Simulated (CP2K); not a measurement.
# CH6N2 (methylhydrazine) at revPBE-D3(BJ)/TZV2P-MOLOPT-PBE-GTH (core potential), part 2 of 2

CP2K 2026.2. Earlier steps stand in the parts before.

### 3 The distorted shape, same level

molecule.inp reads:

```
&GLOBAL
    PROJECT molecule
    RUN_TYPE ENERGY
    PRINT_LEVEL MEDIUM
&END GLOBAL
&FORCE_EVAL
    METHOD QUICKSTEP
    &DFT
        BASIS_SET_FILE_NAME BASIS_MOLOPT_UZH
        POTENTIAL_FILE_NAME POTENTIAL_UZH
        CHARGE 0
        MULTIPLICITY 1
        &QS
            METHOD GPW
            EPS_DEFAULT 1.0E-10
        &END QS
        &MGRID
            CUTOFF 400
            REL_CUTOFF 50
            NGRIDS 4
        &END MGRID
        &POISSON
            PERIODIC NONE
            POISSON_SOLVER MULTIPOLE
        &END POISSON
        &SCF
            SCF_GUESS ATOMIC
            EPS_SCF 1.0E-06
            MAX_SCF 80
            ADDED_MOS 10
            &DIAGONALIZATION
                ALGORITHM STANDARD
            &END DIAGONALIZATION
            &MIXING
                METHOD DIRECT_P_MIXING
                ALPHA 0.4
            &END MIXING
        &END SCF
        &XC
            &XC_FUNCTIONAL
                &PBE
                    PARAMETRIZATION REVPBE
                &END PBE
            &END XC_FUNCTIONAL
            &VDW_POTENTIAL
                POTENTIAL_TYPE PAIR_POTENTIAL
                &PAIR_POTENTIAL
                    TYPE DFTD3(BJ)
                    PARAMETER_FILE_NAME dftd3.dat
                    REFERENCE_FUNCTIONAL revPBE
                    R_CUTOFF 15
                &END PAIR_POTENTIAL
            &END VDW_POTENTIAL
        &END XC
        &PRINT
            &MOMENTS
                PERIODIC F
                REFERENCE COM
                MAX_MOMENT 1
            &END MOMENTS
            &MO ON
                ENERGIES T
                OCCUPATION_NUMBERS T
                NDIGITS 6
                &EACH
                    QS_SCF 0
                &END EACH
                ADD_LAST NUMERIC
            &END MO
            &HIRSHFELD OFF
            &END HIRSHFELD
        &END PRINT
    &END DFT
    &SUBSYS
        &CELL
            ABC [angstrom] 9.6 10.8 9.6
            PERIODIC NONE
        &END CELL
        &COORD
            C     -0.521293     1.211327    -0.184086
            N      0.728007     0.612927     0.225814
            N      0.497907    -0.439573     1.138014
            H     -1.228393     0.502227    -0.644186
            H     -0.312193     2.004927    -0.905686
            H     -1.007893     1.651527     0.687514
            H      1.237507     0.291727    -0.591486
            H      0.164900    -1.755100     0.439600
            H      1.329507    -0.571773     1.697014
        &END COORD
        &TOPOLOGY
            &CENTER_COORDINATES
            &END CENTER_COORDINATES
        &END TOPOLOGY
        &KIND C
            BASIS_SET TZV2P-MOLOPT-PBE-GTH-q4
            POTENTIAL GTH-PBE-q4
        &END KIND
        &KIND N
            BASIS_SET TZV2P-MOLOPT-PBE-GTH-q5
            POTENTIAL GTH-PBE-q5
        &END KIND
        &KIND H
            BASIS_SET TZV2P-MOLOPT-PBE-GTH-q1
            POTENTIAL GTH-PBE-q1
        &END KIND
    &END SUBSYS
&END FORCE_EVAL
```

Started as:

```bash
OMP_NUM_THREADS=1 cp2k.psmp molecule.inp > molecule.out
```

The log of the run:

```text
CP2K| version string:                                       CP2K version 2026.2
 CP2K| Input file name                                              molecule.inp

 GLOBAL| Basis set file name                                    BASIS_MOLOPT_UZH
 GLOBAL| Potential file name                                       POTENTIAL_UZH
 GLOBAL| Coordinate file name                                      __STD_INPUT__
 GLOBAL| Method name                                                        CP2K
 GLOBAL| Project name                                                   molecule
 GLOBAL| Run type                                                         ENERGY
 GLOBAL| FFT library                                                       FFTW3
 GLOBAL| Diagonalization library                                       ScaLAPACK
 GLOBAL| Global print level                                               MEDIUM
 GLOBAL| Total number of message passing processes                             1
 GLOBAL| Number of threads for this process                                    1
 GLOBAL| CPU model name                                                  UNKNOWN

 CELL| Volume [angstrom^3]:                                           995.328000
 CELL| Vector a [angstrom]:       9.600     0.000     0.000   |a| =     9.600000
 CELL| Vector b [angstrom]:       0.000    10.800     0.000   |b| =    10.800000
 CELL| Vector c [angstrom]:       0.000     0.000     9.600   |c| =     9.600000
 CELL| Angle (b,c), alpha [degree]:                                    90.000000
 CELL| Angle (a,c), beta  [degree]:                                    90.000000
 CELL| Angle (a,b), gamma [degree]:                                    90.000000
 CELL| Numerically orthorhombic:                                             YES
 CELL| Periodicity                                                          NONE

 GENERATE|  Preliminary Number of Bonds generated:                             0
 GENERATE|  Achieved consistency in connectivity generation.

 PW_GRID| Information for grid number                                          1
 PW_GRID| Cutoff [a.u.]                                                     27.3
 PW_GRID| spherical cutoff:                                                   NO
 PW_GRID|   Bounds   1              0      49                Points:          50
 PW_GRID|   Bounds   2              0      49                Points:          50
 PW_GRID|   Bounds   3              0      49                Points:          50
 PW_GRID| Volume element (a.u.^3)  0.5373E-01     Volume (a.u.^3)      6716.8064
 PW_GRID| Grid span                                                    HALFSPACE

 DFT| Spin restricted Kohn-Sham (RKS) calculation                            RKS
 DFT| Multiplicity                                                             1
 DFT| Number of spin states                                                    1
 DFT| Charge                                                                   0
 DFT| Self-interaction correction (SIC)                                       NO
 DFT| Cutoffs: density                                              1.000000E-10
 DFT|          gradient                                             1.000000E-10
 DFT|          tau                                                  1.000000E-10
 DFT|          cutoff_smoothing_range                               0.000000E+00
 DFT| XC density smoothing                                                  NONE
 DFT| XC derivatives                                                          PW

 FUNCTIONAL| PBE:

 vdW POTENTIAL|                                                   Pair Potential
 vdW POTENTIAL|          DFT-D3 (Version 3.1)
 vdW POTENTIAL|          Potential Form: S. Grimme et al, JCP 132: 154104 (2010)
 vdW POTENTIAL|          BJ Damping: S. Grimme et al, JCC 32: 1456 (2011)
 vdW POTENTIAL|          Cutoff Radius [Bohr]:                             28.35
 vdW POTENTIAL|          s6 Scaling Factor:                               1.0000
 vdW POTENTIAL|          a1 Damping Factor:                               0.5238
 vdW POTENTIAL|          s8 Scaling Factor:                               2.3550
 vdW POTENTIAL|          a2 Damping Factor:                               3.5016
 vdW POTENTIAL|          Cutoff for CN calculation:                   0.1000E-05

 QS| Method:                                                                 GPW
 QS| Density plane wave grid type                        NON-SPHERICAL FULLSPACE
 QS| Number of grid levels:                                                    4
 QS| Density cutoff [a.u.]:                                                200.0
 QS| Multi grid cutoff [a.u.]: 1) grid level                               200.0
 QS|                           2) grid level                                66.7
 QS|                           3) grid level                                22.2
 QS|                           4) grid level                                 7.4
 QS| Grid level progression factor:                                          3.0
 QS| Relative density cutoff [a.u.]:                                        25.0
 QS| Interaction thresholds: eps_pgf_orb:                                1.0E-05
 QS|                         eps_filter_matrix:                          0.0E+00
 QS|                         eps_core_charge:                            1.0E-12
 QS|                         eps_rho_gspace:                             1.0E-10
 QS|                         eps_rho_rspace:                             1.0E-10
 QS|                         eps_gvg_rspace:                             1.0E-05
 QS|                         eps_ppl:                                    1.0E-02
[... 139 lines left out ...]
  Step     Update method      Time    Convergence         Total energy    Change
[... 1 line left out ...]
  Decoupling Energy:                                               0.0000029413
[... 1 line left out ...]
  Decoupling Energy:                                               0.0001231810
[... 1 line left out ...]
  Decoupling Energy:                                               0.0000470638
[... 1 line left out ...]
  Decoupling Energy:                                               0.0000891644
[... 1 line left out ...]
  Decoupling Energy:                                               0.0000773259
[... 1 line left out ...]
  Decoupling Energy:                                               0.0000904562
[... 1 line left out ...]
  Decoupling Energy:                                               0.0000874967
[... 1 line left out ...]
  Decoupling Energy:                                               0.0000919709
[... 1 line left out ...]
  Decoupling Energy:                                               0.0000915055
[... 1 line left out ...]
  Decoupling Energy:                                               0.0000918866
[... 1 line left out ...]
  Decoupling Energy:                                               0.0000918033
[... 1 line left out ...]
  Decoupling Energy:                                               0.0000917811
[... 1 line left out ...]
  Decoupling Energy:                                               0.0000918006
[... 1 line left out ...]
  Decoupling Energy:                                               0.0000917975
[... 1 line left out ...]
  Decoupling Energy:                                               0.0000917979
[... 2 lines left out ...]
  *** SCF run converged in    15 steps ***

  Electronic density on regular grids:        -20.0000000000        0.0000000000
  Core density on regular grids:               19.9999999988       -0.0000000012
  Total charge density on r-space grids:       -0.0000000012
  Total charge density g-space grids:          -0.0000000012

  Overlap energy of the core charge distribution:               0.00000103885070
  Self energy of the core charge distribution:                -71.46455800376678
  Core Hamiltonian energy:                                     21.63869340717334
  Hartree energy:                                              29.65531556935834
  Exchange-correlation energy:                                 -8.92330554551609
  Dispersion energy:                                           -0.01312219225952

  Total energy:                                               -29.10697572616002

 MO| EIGENVALUES AND OCCUPATION NUMBERS
 MO|
 MO|  Index      Eigenvalue [a.u.]        Eigenvalue [eV]             Occupation
 MO|      1              -0.883345             -24.037048               2.000000
 MO|      2              -0.699560             -19.035998               2.000000
 MO|      3              -0.580294             -15.790616               2.000000
[... 16 lines of this table left out ...]
 MO|     20               0.168649               4.589167               0.000000
 MO| Sum:                                                              20.000000
 MO| E(Fermi):           -0.199016 a.u.         -5.415496 eV
 MO| Band gap:            0.140296 a.u.          3.817645 eV

 !-----------------------------------------------------------------------------!
                     Mulliken Population Analysis

 #  Atom  Element  Kind  Atomic population                           Net charge
       1     C        1          3.721828                              0.278172
       2     N        2          4.971689                              0.028311
       3     N        2          5.216793                             -0.216793
[... 5 lines of this table left out ...]
       9     H        3          1.003043                             -0.003043
 # Total charge                             20.000000                 -0.000000

 !-----------------------------------------------------------------------------!

 ELECTRIC/MAGNETIC MOMENTS
  Reference Point [Bohr]              9.43022264     10.75260780      9.04406498
  Charges
    Electronic=    -20.00000000    Core=    20.00000000    Total=    -0.00000000
  Dipoles are based on the traditional operator.
  Dipole moment [Debye]
    X=  0.6211621E+00 Y= -0.6410331E-01 Z= -0.1387999E+01  Total=      1.5220028

 ENERGY| Total FORCE_EVAL ( QS ) energy [hartree]            -29.106975726160016

 MEMORY| Estimated peak process memory [MiB]                                 832

 -------------------------------------------------------------------------------
 ----                             MULTIGRID INFO                            ----
 -------------------------------------------------------------------------------
 count for grid        1:          31265          cutoff [a.u.]          200.00
 count for grid        2:          15987          cutoff [a.u.]           66.67
 count for grid        3:           7958          cutoff [a.u.]           22.22
 count for grid        4:           3882          cutoff [a.u.]            7.41
 total gridlevel count  :          59092

 -------------------------------------------------------------------------------
 -                                                                             -
 -                                T I M I N G                                  -
 -                                                                             -
 -------------------------------------------------------------------------------
 SUBROUTINE                       CALLS  ASD         SELF TIME        TOTAL TIME
                                MAXIMUM       AVERAGE  MAXIMUM  AVERAGE  MAXIMUM
 CP2K                                 1  1.0    0.100    0.100   17.213   17.213
 qs_energies                          1  2.0    0.000    0.000   16.713   16.713
 scf_env_do_scf                       1  3.0    0.000    0.000   16.367   16.367
 scf_env_do_scf_inner_loop           15  4.0    0.002    0.002   16.367   16.367
 qs_ks_update_qs_env                 15  5.0    0.000    0.000   13.809   13.809
 rebuild_ks_matrix                   15  6.0    0.000    0.000   13.808   13.808
 qs_ks_build_kohn_sham_matrix        15  7.0    0.002    0.002   13.808   13.808
 qs_vxc_create                       15  8.0    0.000    0.000   10.299   10.299
 xc_vxc_pw_create                    15  9.0    0.142    0.142   10.298   10.298
 fft_wrap_pw1pw2                    261 10.3    0.005    0.005    8.620    8.620
 fft_wrap_pw1pw2_200                168 11.8    0.072    0.072    8.289    8.289
 xc_rho_set_and_dset_create          15 10.0    0.099    0.099    6.387    6.387
 fft3d_s                            262 12.3    5.122    5.122    5.129    5.129
 xc_pw_derive                        90 11.0    0.001    0.001    5.015    5.015
 xc_functional_eval                  15 11.0    0.000    0.000    4.267    4.267
 -------------------------------------------------------------------------------

 -------------------------------------------------------------------------------
```

Run time: 18 s. Hardware: 1 thread of Arm Neoverse V2, shared host; peak memory 0.81 GiB.

### 4 Summary of results

This closing draws on all 2 parts.

At revPBE-D3(BJ)/TZV2P-MOLOPT-PBE-GTH (core potential):

```
                                                         quantity          value
                                        first shape: total energy   -29.17113 Eh
                                       first shape: dipole moment         1.77 D
                                         first shape: HOMO energy       -5.05 eV
                                         first shape: LUMO energy        0.73 eV
                                       first shape: HOMO–LUMO gap        5.78 eV
                                   first shape: dispersion energy  -31.89 kJ/mol
                                    distorted shape: total energy   -29.10698 Eh
                                   distorted shape: dipole moment         1.52 D
                                     distorted shape: HOMO energy       -5.42 eV
                                     distorted shape: LUMO energy       -1.60 eV
                                   distorted shape: HOMO–LUMO gap        3.82 eV
                               distorted shape: dispersion energy  -34.45 kJ/mol
energy change with the N3–H8 bond stretched from 1.017 to 1.526 Å       1.746 eV
```

One bond (distorted shape) is far stretched, which a spin-restricted single reference describes badly; a broken-symmetry solution may lie lower. With the N3–H8 bond stretched from 1.017 to 1.526 Å the energy rises by 1.75 eV (168 kJ/mol). The first shape isn't relaxed at this level, so the change isn't measured from a minimum. A restricted reference can't describe the breaking bond well at this length.
